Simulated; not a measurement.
Program: an electronic-structure code.

Input file:

```yaml
crystal:
  periodic: [false, false, false]
  atoms:
    - { symbol: "N", position_ang: [-0.140949, -0.002444, -0.096906] }
    - { symbol: Mg, position_ang: [1.484482, -0.117551, 0.883322] }
    - { symbol: H, position_ang: [-0.993178, -0.516992, 0.111787] }
    - { symbol: H, position_ang: [-0.294755, 0.576687, -0.918603] }
magnetization:
  spin_polarized: true
  initial_magnetization: 1
basis:
  gaussian: { orbitals: "6-31G" }
hamiltonian:
  xc: b3lyp
  dispersion: d4
md:
  timestep: 0.25
  n_steps: 25
  ensemble: nve
  temperature: 100000.0
  initial_velocities: maxwell_boltzmann
  seed: 588673
  masses: [{ species: H, mass: 10.0 }]
```

Command:

```bash
$ dft run input.yaml --threads 1 --pin off --max-ram 2048MiB --backend cpu --events-out ev --progress --plain --runs-dir out
```

**Question.** What happens when this is run, and what is wrong with the input?

**Answer.** The starting temperature is far beyond what bonds survive. The program accepted the input, but its numbers aren't properties of this system. All steps were run.

```
md step     0: t =     0.00 fs  T = 100000.0 K  F+E_penalty+E_count = -6966.35624265 eV  E_kin = 25.852000 eV  conserved = -6940.50424287 eV  (25 SCF iters)
[... lines left out ...]
Total energy: -6960.31486389 eV, -255.7868533772 hartree
Atom 0 at     0.236143    -0.492492    -0.458060 Å, force   -10.491240     1.727606    -7.482912 eV/Å
Atom 1 at     1.104037    -0.077598     0.814355 Å, force     8.903001     3.370158     9.901319 eV/Å
Atom 2 at    -0.562959    -0.264625     0.633655 Å, force    -0.180759    -1.435993    -2.668625 eV/Å
Atom 3 at    -0.328495     0.913624    -0.766979 Å, force     1.768999    -3.661771     0.250218 eV/Å
Dipole moment:     0.244343     0.268682     0.410442 e Å
```

Cost: the B3LYP-D4/6-31G dynamics run behind this (4 atoms in its input) took 16 s of wall time on one thread of Intel Xeon 6975P-C (Granite Rapids), with a peak memory of 0.1 GiB. The host was shared with other jobs. The program was a development build.
